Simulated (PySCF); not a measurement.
# H4NOSi radical: open-shell or spin-flip excitations

What do calculations give for the open-shell or spin-flip excitations of H4NOSi radical (`[O]N[SiH3]`)?

Computed with PySCF 2.14.0 and routines of our own; the level stands in each step. Atoms count from 0.

## 1. The starting structure

7 atoms, charge 0, multiplicity 2; geometry from: GFN2-xTB.

## 2. Open-shell or spin-flip excitations: unrestricted TDDFT B3LYP/def2-SVPD

The job: settings as JSON, then the geometry in Å.

```
{"job": {"kind": "uabs", "xc": "B3LYP", "basis": "def2-SVPD", "nstates": 10, "tda": false}, "charge": 0, "multiplicity": 2}
O      1.748260    -0.890100    -0.016061
N      0.978650     0.128444    -0.133560
Si    -0.755740    -0.041336     0.084117
H      1.464126     1.001753    -0.351690
H     -0.984687    -0.529167     1.440868
H     -1.233282    -0.993645    -0.914092
H     -1.213994     1.328955    -0.136660
```

With the program's defaults for keys left out, this is: unrestricted TDDFT B3LYP/def2-SVPD, vertical, gas phase, core orbitals frozen in the response.

The run is started by

```
$ OMP_NUM_THREADS=1 python excited_run.py task.json out
```

One launch serves the whole session: the jobs run in the order shown.

Log:

```text
coarse grid: 6256 points
cycle   1  E = -421.4815065767  dE =  2.237e-01  |g| = 4.743e-01  |ddm| = 2.100e+00
cycle   2  E = -421.0748324716  dE =  4.067e-01  |g| = 1.100e+00  |ddm| = 1.944e+00
cycle   3  E = -421.5824400391  dE = -5.076e-01  |g| = 3.875e-02  |ddm| = 1.657e+00
cycle   4  E = -421.5833658410  dE = -9.258e-04  |g| = 2.589e-02  |ddm| = 8.282e-02
cycle   5  E = -421.5836663077  dE = -3.005e-04  |g| = 9.721e-03  |ddm| = 2.705e-02
cycle   6  E = -421.5837158238  dE = -4.952e-05  |g| = 5.766e-03  |ddm| = 1.733e-02
cycle   7  E = -421.5837316759  dE = -1.585e-05  |g| = 5.893e-04  |ddm| = 5.877e-03
cycle   8  E = -421.5837319852  dE = -3.092e-07  |g| = 2.344e-04  |ddm| = 1.504e-03
final grid: 55616 points
cycle   9  E = -421.6423740688  dE = -7.895e-06  |g| = 2.004e-03  |ddm| = 1.884e-02
cycle  10  E = -421.6423698416  dE =  4.227e-06  |g| = 3.993e-03  |ddm| = 4.289e-03
cycle  11  E = -421.6423758774  dE = -6.036e-06  |g| = 3.659e-04  |ddm| = 2.697e-03
cycle  12  E = -421.6423759455  dE = -6.805e-08  |g| = 1.681e-04  |ddm| = 4.967e-04
cycle  13  E = -421.6423759603  dE = -1.478e-08  |g| = 6.905e-05  |ddm| = 2.431e-04
cycle  14  E = -421.6423759638  dE = -3.528e-09  |g| = 2.126e-05  |ddm| = 1.177e-04
cycle  15  E = -421.6423759641  dE = -3.382e-10  |g| = 2.638e-06  |ddm| = 4.665e-05
converged SCF energy = -421.6423759641

Static polarisability (au): isotropic 41.645, principal 35.291 40.429 49.216

<S^2> of the reference = 0.7542 (exact 0.7500)

Excitations
state   eV       nm        f      <S^2>   main configurations
  1   2.1141    586.5   0.00001   0.757   Hb->Lb 0.98
  2   4.8432    256.0   0.00086   0.803   Ha->La 0.98
  3   5.6984    217.6   0.06200   0.861   H-1b->Lb 0.77, Hb->L+1b 0.13
  4   5.7991    213.8   0.00624   2.195   Hb->L+1b 0.78, H-1b->Lb 0.10, H-1a->La 0.09
  5   5.8829    210.8   0.00177   0.795   Ha->L+1a 0.98
  6   6.0827    203.8   0.00011   0.800   Ha->L+2a 0.95
  7   6.2168    199.4   0.00695   1.227   H-1a->La 0.88
  8   6.4279    192.9   0.01248   0.835   Ha->L+3a 0.92
  9   6.4985    190.8   0.00275   0.800   Ha->L+4a 0.92
 10   6.6314    187.0   0.00784   0.800   H-2b->Lb 0.86
```

It took 10 s on 1 thread of Arm Neoverse V2, shared host; peak memory 0.41 GiB.

In short:

```csv
quantity,value
⟨S²⟩,0.754
```

Löwdin spin populations:

```csv
atom,value (e)
O0,0.58
N1,0.37
Si2,0.03
H3,0.01
H4,0.01
H5,0.01
H6,0.00
```

With diffuse functions Löwdin's scheme smears the spin, so small populations can have the wrong sign.

The fields below are evaluated on a grid from the run's orbitals.

ELF in a plane through or near 5 of the atoms.

Ten even steps from ' ' (0.00) to '@' (1.00):
```
                                                        
                                                        
                                ......                  
                            --##@@@@@@##==..            
              ..::..        **@@@@@@@@@@@@**..          
            ::++##++::      ##@@@@@@@@@@@@%%--          
          ::##@@@@@@##::    **@@@@@@@@@@@@%%==          
          ..**@@@@@@@@++....++@@@@@@@@@@@@++::          
            ..**@@@@%%****++::....==%%%%++..            
              ..==++==..##@@  ####++  ::..              
      ::==++++++++##----%%%%..####++  ::..              
      ==**%%@@%%++****======..    ..::--..              
      ==**%%%%%%--**%%==    ..::--====::..              
      ::--++##%%%%@@@@##::    ..::::..                  
        ..::--==**####**::                              
            ..::--++++==..                              
                ........                                
                                                        
                                                        
                                                        
```
The map spans 8.6 Å across and 8.0 Å up, centred on the molecule. Atoms in the plane (x, y in Å): O0 (-1.7, -1.0), N1 (-1.0, 0.1), Si2 (0.8, 0.0), H3 (-1.5, 1.0), H6 (1.1, 1.4).

On the surface of density 0.002 e/bohr³ the electrostatic potential runs from -1.53 V near O0 to 1.89 V near H3.

The spin density lies nearest to O0 56 %; N1 33 %.

## 3. Open-shell or spin-flip excitations: unrestricted TDDFT wB97X-D/def2-SVPD

The job, as its differences from that of step 2:

```diff
@@ -1,2 +1,2 @@
-{"job": {"kind": "uabs", "xc": "B3LYP", "basis": "def2-SVPD", "nstates": 10, "tda": false}, "charge": 0, "multiplicity": 2}
+{"job": {"kind": "uabs", "xc": "wB97X-D", "basis": "def2-SVPD", "nstates": 10, "tda": false}, "charge": 0, "multiplicity": 2}
 O      1.748260    -0.890100    -0.016061
```

With the program's defaults for keys left out, this is: unrestricted TDDFT wB97X-D/def2-SVPD, vertical, gas phase, core orbitals frozen in the response.

Log:

```text
coarse grid: 6256 points
cycle   1  E = -421.3900869990  dE =  1.823e-01  |g| = 5.064e-01  |ddm| = 2.026e+00
cycle   2  E = -421.2781946253  dE =  1.119e-01  |g| = 7.849e-01  |ddm| = 1.074e+00
cycle   3  E = -421.5088294799  dE = -2.306e-01  |g| = 3.688e-02  |ddm| = 6.351e-01
cycle   4  E = -421.5102722404  dE = -1.443e-03  |g| = 2.300e-02  |ddm| = 9.651e-02
cycle   5  E = -421.5107763115  dE = -5.041e-04  |g| = 1.098e-02  |ddm| = 3.855e-02
cycle   6  E = -421.5109439720  dE = -1.677e-04  |g| = 5.774e-03  |ddm| = 2.193e-02
cycle   7  E = -421.5110074750  dE = -6.350e-05  |g| = 1.318e-03  |ddm| = 1.796e-02
cycle   8  E = -421.5110106649  dE = -3.190e-06  |g| = 3.418e-04  |ddm| = 4.404e-03
final grid: 55616 points
cycle   9  E = -421.5695180266  dE = -3.901e-05  |g| = 2.316e-03  |ddm| = 5.077e-02
cycle  10  E = -421.5695214574  dE = -3.431e-06  |g| = 2.159e-03  |ddm| = 8.892e-03
cycle  11  E = -421.5695234695  dE = -2.012e-06  |g| = 6.202e-04  |ddm| = 1.847e-03
cycle  12  E = -421.5695241271  dE = -6.576e-07  |g| = 5.793e-04  |ddm| = 1.672e-03
cycle  13  E = -421.5695244016  dE = -2.745e-07  |g| = 1.540e-04  |ddm| = 9.264e-04
cycle  14  E = -421.5695244639  dE = -6.232e-08  |g| = 4.489e-05  |ddm| = 5.591e-04
cycle  15  E = -421.5695244669  dE = -3.010e-09  |g| = 9.990e-06  |ddm| = 1.420e-04
cycle  16  E = -421.5695244671  dE = -1.456e-10  |g| = 2.257e-06  |ddm| = 3.487e-05
converged SCF energy = -421.5695244671

Static polarisability (au): isotropic 40.975, principal 34.982 39.618 48.325

<S^2> of the reference = 0.7543 (exact 0.7500)

Excitations
state   eV       nm        f      <S^2>   main configurations
  1   2.0496    604.9   0.00001   0.757   Hb->Lb 0.97
  2   5.4679    226.7   0.00096   0.835   Ha->La 0.93
  3   5.8861    210.6   0.08727   0.769   H-1b->Lb 0.78, H-3b->Lb 0.14
  4   6.5929    188.1   0.00289   2.184   Hb->L+1b 0.86
  5   6.6364    186.8   0.00004   0.825   Ha->L+2a 0.84
  6   6.7946    182.5   0.00154   0.833   Ha->L+1a 0.86
  7   7.0584    175.7   0.00919   1.282   H-1a->La 0.76, Ha->L+3a 0.09
  8   7.0915    174.8   0.00533   0.794   H-2b->Lb 0.46, H-4b->Lb 0.40, H-5b->Lb 0.08
  9   7.1128    174.3   0.01163   0.928   Ha->L+3a 0.81, H-1a->La 0.10
 10   7.1860    172.5   0.00820   0.829   Ha->L+4a 0.83
```

It took 9.5 s on 1 thread of Arm Neoverse V2, shared host; peak memory 0.43 GiB.

In short:

```csv
quantity,value
⟨S²⟩,0.754
```

## 4. Open-shell or spin-flip excitations: unrestricted TDA SCAN/def2-SVPD

The job, as its differences from that of step 3:

```diff
@@ -1,2 +1,2 @@
-{"job": {"kind": "uabs", "xc": "wB97X-D", "basis": "def2-SVPD", "nstates": 10, "tda": false}, "charge": 0, "multiplicity": 2}
+{"job": {"kind": "uabs", "xc": "SCAN", "basis": "def2-SVPD", "nstates": 15, "tda": true, "scf": {"aux": "def2-universal-jkfit", "fallback": true}}, "charge": 0, "multiplicity": 2}
 O      1.748260    -0.890100    -0.016061
```

Method: unrestricted TDA SCAN/def2-SVPD, vertical, gas phase, core orbitals frozen in the response.

Log:

```text
final grid: 55616 points
cycle   1  E = -421.4834411677  dE =  2.143e-01  |g| = 4.758e-01  |ddm| = 2.124e+00
cycle   2  E = -420.7655933769  dE =  7.178e-01  |g| = 1.335e+00  |ddm| = 3.225e+00
cycle   3  E = -421.5829835445  dE = -8.174e-01  |g| = 5.212e-02  |ddm| = 2.984e+00
cycle   4  E = -421.5843566312  dE = -1.373e-03  |g| = 3.982e-02  |ddm| = 1.328e-01
cycle   5  E = -421.5850357921  dE = -6.792e-04  |g| = 2.160e-02  |ddm| = 5.309e-02
cycle   6  E = -421.5852088681  dE = -1.731e-04  |g| = 1.018e-02  |ddm| = 2.298e-02
cycle   7  E = -421.5852760343  dE = -6.717e-05  |g| = 1.834e-03  |ddm| = 2.042e-02
cycle   8  E = -421.5852782049  dE = -2.171e-06  |g| = 5.492e-04  |ddm| = 3.475e-03
cycle   9  E = -421.5852784818  dE = -2.769e-07  |g| = 2.249e-04  |ddm| = 1.336e-03
cycle  10  E = -421.5852785299  dE = -4.816e-08  |g| = 5.737e-05  |ddm| = 5.323e-04
cycle  11  E = -421.5852785331  dE = -3.174e-09  |g| = 2.379e-05  |ddm| = 1.758e-04
cycle  12  E = -421.5852785335  dE = -3.728e-10  |g| = 1.150e-05  |ddm| = 6.362e-05
converged SCF energy = -421.5852785335

Static polarisability (au): isotropic 41.984, principal 35.345 40.554 50.053

<S^2> of the reference = 0.7557 (exact 0.7500)

Excitations
state   eV       nm        f      <S^2>   main configurations
  1   2.6303    471.4   0.00005   0.763   Hb->Lb 0.99
  2   4.8771    254.2   0.00064   0.802   Ha->La 0.99
  3   5.5587    223.0   0.00642   2.186   Hb->L+1b 0.93
  4   5.7227    216.7   0.05717   0.857   H-1b->Lb 0.87
  5   6.0200    206.0   0.00552   1.247   H-1a->La 0.88
  6   6.1654    201.1   0.00038   0.804   Ha->L+1a 0.98
  7   6.3462    195.4   0.00074   0.798   Ha->L+2a 0.94
  8   6.4186    193.2   0.00581   0.793   H-2b->Lb 0.92
  9   6.4619    191.9   0.01882   0.848   Ha->L+3a 0.90
 10   6.8615    180.7   0.00329   2.201   Hb->L+2b 0.83
 11   6.9515    178.4   0.00628   0.809   Ha->L+4a 0.98
 12   7.0529    175.8   0.01814   2.094   Hb->L+3b 0.63, H-1a->L+2a 0.12, Hb->L+2b 0.10, H-1a->L+1a 0.09
 13   7.1410    173.6   0.01945   1.077   H-3b->Lb 0.63, H-1a->L+1a 0.19, Hb->L+3b 0.08
 14   7.2724    170.5   0.00001   2.036   Hb->L+4b 0.97
 15   7.3773    168.1   0.00597   1.480   H-1a->L+1a 0.61, H-1a->L+2a 0.18, H-3b->Lb 0.14
```

Run time: 16 s. Hardware: 1 thread of Arm Neoverse V2, shared host; peak memory 0.43 GiB.

In short:

```csv
quantity,value
⟨S²⟩,0.756
```

## 5. Open-shell or spin-flip excitations: unrestricted TDDFT TPSS/def2-SVPD

The job: settings as JSON, then the geometry in Å.

```
{"job": {"kind": "uabs", "xc": "TPSS", "basis": "def2-SVPD", "nstates": 25, "tda": false}, "charge": 0, "multiplicity": 2}
O      1.748260    -0.890100    -0.016061
N      0.978650     0.128444    -0.133560
Si    -0.755740    -0.041336     0.084117
H      1.464126     1.001753    -0.351690
H     -0.984687    -0.529167     1.440868
H     -1.233282    -0.993645    -0.914092
H     -1.213994     1.328955    -0.136660
```

Level: unrestricted TDDFT TPSS/def2-SVPD, vertical, gas phase, core orbitals frozen in the response.

Log:

```text
coarse grid: 26600 points
cycle   1  E = -421.5658967298  dE =  2.203e-01  |g| = 4.828e-01  |ddm| = 2.122e+00
cycle   2  E = -419.8487991479  dE =  1.717e+00  |g| = 1.755e+00  |ddm| = 8.411e+00
cycle   3  E = -421.6592904012  dE = -1.810e+00  |g| = 1.099e-01  |ddm| = 8.243e+00
cycle   4  E = -421.6619974999  dE = -2.707e-03  |g| = 1.086e-01  |ddm| = 3.626e-01
cycle   5  E = -421.6675056329  dE = -5.508e-03  |g| = 3.167e-02  |ddm| = 1.378e-01
cycle   6  E = -421.6679037037  dE = -3.981e-04  |g| = 7.879e-03  |ddm| = 2.512e-02
cycle   7  E = -421.6679361885  dE = -3.248e-05  |g| = 1.112e-03  |ddm| = 1.328e-02
cycle   8  E = -421.6679370893  dE = -9.008e-07  |g| = 2.667e-04  |ddm| = 2.519e-03
final grid: 55616 points
cycle   9  E = -421.6679212333  dE = -6.080e-08  |g| = 1.992e-04  |ddm| = 1.831e-03
cycle  10  E = -421.6679212432  dE = -9.926e-09  |g| = 1.705e-04  |ddm| = 7.909e-04
cycle  11  E = -421.6679212614  dE = -1.817e-08  |g| = 7.752e-05  |ddm| = 3.806e-04
cycle  12  E = -421.6679212638  dE = -2.409e-09  |g| = 1.535e-05  |ddm| = 7.506e-05
cycle  13  E = -421.6679212638  dE = -5.366e-11  |g| = 1.395e-05  |ddm| = 2.648e-05
converged SCF energy = -421.6679212638

Static polarisability (au): isotropic 42.181, principal 35.276 40.997 50.269

<S^2> of the reference = 0.7529 (exact 0.7500)

Excitations
state   eV       nm        f      <S^2>   main configurations
  1   2.3379    530.3   0.00002   0.757   Hb->Lb 1.00
  2   4.3551    284.7   0.00082   0.771   Ha->La 1.00
  3   5.1783    239.4   0.00212   2.351   Hb->L+1b 0.90, H-1a->La 0.10
  4   5.3345    232.4   0.00126   0.768   Ha->L+1a 1.00
  5   5.4263    228.5   0.02339   1.104   H-1a->La 0.74, H-1b->Lb 0.16
  6   5.5544    223.2   0.01877   0.822   H-1b->Lb 0.74, H-1a->La 0.15
  7   5.6260    220.4   0.00001   0.770   Ha->L+2a 1.00
  8   5.9069    209.9   0.01740   0.799   Ha->L+3a 0.88
  9   6.0881    203.7   0.00010   0.776   H-2b->Lb 0.64, Ha->L+4a 0.36
 10   6.1561    201.4   0.00832   0.770   Ha->L+4a 0.64, H-2b->Lb 0.36
 11   6.1822    200.6   0.01408   2.051   Hb->L+2b 0.92
 12   6.3867    194.1   0.00091   1.963   Hb->L+3b 0.46, H-1a->L+1a 0.45
 13   6.4615    191.9   0.02055   2.081   H-1a->L+1a 0.49, Hb->L+3b 0.26, H-1a->L+2a 0.21
 14   6.7345    184.1   0.02283   0.869   H-1a->L+2a 0.43, H-3b->Lb 0.35, Hb->L+3b 0.12
 15   6.7789    182.9   0.00039   1.369   Ha->L+5a 0.59, Hb->L+4b 0.38
 16   6.7920    182.5   0.00027   1.569   Hb->L+4b 0.57, Ha->L+5a 0.41
 17   6.8942    179.8   0.00656   2.462   Hb->L+5b 0.82, H-1a->L+4a 0.15
 18   6.9257    179.0   0.00000   1.327   H-1a->L+3a 0.95
 19   7.0239    176.5   0.10492   0.819   H-3b->Lb 0.50, H-1a->L+2a 0.23, Hb->L+3b 0.09
 20   7.2215    171.7   0.02733   1.025   H-1a->L+4a 0.78, Hb->L+5b 0.15
 21   7.4038    167.5   0.00047   0.782   H-4b->Lb 0.96
 22   7.5969    163.2   0.00218   2.563   Hb->L+6b 0.76, H-1a->L+5a 0.21
 23   7.7009    161.0   0.00001   2.423   H-1b->L+1b 0.80, H-2a->La 0.16
 24   7.9188    156.6   0.02012   0.817   Ha->L+6a 0.66, H-1a->L+5a 0.19
 25   7.9212    156.5   0.00057   0.894   H-1a->L+5a 0.58, Ha->L+6a 0.22, Hb->L+6b 0.16
```

Run time: 25 s. Hardware: 1 thread of Arm Neoverse V2, shared host; peak memory 0.43 GiB.

From this job:

```csv
quantity,value
⟨S²⟩,0.753
```

## 6. Summary of results

| quantity | value |
| --- | --- |
| lowest and brightest state of nearly pure spin, of 10 (step 2, unrestricted TDDFT B3LYP/def2-SVPD) | 2.11 eV; 5.70 eV, f = 0.062 |
| surface potential, least and greatest | -1.53 V and 1.89 V |
| lowest and brightest state of nearly pure spin, of 10 (step 3, unrestricted TDDFT wB97X-D/def2-SVPD) | 2.05 eV; 5.89 eV, f = 0.087 |
| lowest and brightest state of nearly pure spin, of 15 (step 4, unrestricted TDA SCAN/def2-SVPD) | 2.63 eV; 5.72 eV, f = 0.057 |
| lowest and brightest state of nearly pure spin, of 25 (step 5, unrestricted TDDFT TPSS/def2-SVPD) | 2.34 eV; 7.02 eV, f = 0.105 |

**Reading.** States whose ⟨S²⟩ lies well above the reference's are mixtures of spin states, an artefact of the unrestricted response, and are left out of the summary. The lowest state of nearly pure spin runs from 2.05 to 2.63 eV over the runs.
